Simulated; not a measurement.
A run for the program: R-BLYP/def2-TZVPP on C2H4O2 (SMILES COC=O), a point of a torsion scan.

Input:
```yaml
crystal:
  periodic: [false, false, false]
  atoms:
    - {symbol: C, position_ang: [-1.03027545, -0.16292130, 0.05885487]}
    - {symbol: O, position_ang: [0.27912979, -0.69274007, -0.13822036]}
    - {symbol: C, position_ang: [1.30195061, 0.15237325, -0.08199269]}
    - {symbol: O, position_ang: [1.43130335, 1.07188709, 0.66873263]}
    - {symbol: H, position_ang: [-1.44341114, 0.11767081, -0.91155787]}
    - {symbol: H, position_ang: [-1.63699100, -0.94721723, 0.50731576]}
    - {symbol: H, position_ang: [-0.99509114, 0.70614259, 0.71891669]}
    - {symbol: H, position_ang: [2.12232940, -0.24171395, -0.70957913]}
basis:
  gaussian:
    orbitals: def2-TZVPP
hamiltonian:
  xc: {name: BLYP}
scf: {lower_state_search: off}
```

Output:

```
WARN dft: RAYON_NUM_THREADS=1 ignored (pool sized by the plan → 1); use --threads N
Functional definition: BLYP
these checks for a lower state are left out or cut short: stability, starts, cluster_reference, orbital_swaps, neighbouring_geometries, increment
integrals: 0.07 GiB planned
898 factors; their error is unknown
mean field: 0.61 GiB planned
mean field evaluation 1: about -6225.1456 eV, gradient 7.0e1 eV
mean field evaluation 2: about -6202.4611 eV, gradient 1.3e2 eV
mean field evaluation 4: about -6233.8262 eV, gradient 1.3e1 eV
mean field evaluation 8: about -6234.1223 eV, gradient 2.9e-1 eV
mean field evaluation 16: about -6234.1023 eV, gradient 5.0e-4 eV
mean field -6234.10225319 eV, -229.0990321785 hartree, gradient 5.9e-6 eV, S^2 0.000000; 0 other end points of the search recorded, 0 dependent functions left out
reference -6234.10257058 eV, -229.0990438424 hartree; 16, 16 occupied and 164, 164 virtual orbitals, 898 factors
Total energy: -6234.10257058 eV, -229.0990438424 hartree
Checks for a lower state left out: stability, starts, cluster_reference, orbital_swaps, neighbouring_geometries, increment
```

The run converged.

Cost: very roughly 2.4 core-seconds.
